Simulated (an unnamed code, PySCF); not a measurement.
Bulk modulus (GPa) of solids drawn from the class of tetrahedrally bonded semiconductors and semimetals, at two levels: PBE (plane waves, PAW; the unnamed code), and CCSD(T) (PySCF, local natural orbitals with an MP2 correction, GTH pseudopotentials, Gaussian basis; all rows but the three arsenides add a non-relativistic all-electron correction).

```tsv
solid	PBE	CCSD(T)	shift (%)
zinc-blende BP	162	174	+7.4
zinc-blende AlN (metastable phase)	193	207	+7.3
zinc-blende AlP	82.6	92.8	+12.3
3C-SiC	213	226	+6.1
zinc-blende AlAs	67.1	77.5	+15.5
zinc-blende GaAs	60.3	70.6	+17.1
cubic BN	372	392	+5.4
zinc-blende BAs	131	143	+9.2
```

The shifts run from +5.4 % to +17.1 %, with a median of +8.3 %.

Of 8 rows, CCSD(T) is the larger in 8 and the smaller in 0.

The CCSD(T) bulk moduli are extrapolated in k-mesh and basis and are uncertain by at least 3 %, pseudopotential errors aside, so small differences between the shifts mean little. Each level is taken at its own relaxed cell. The unnamed code's density-functional and Hartree–Fock values are scalar-relativistic unless marked +SOC, with PAW data made under PBE.
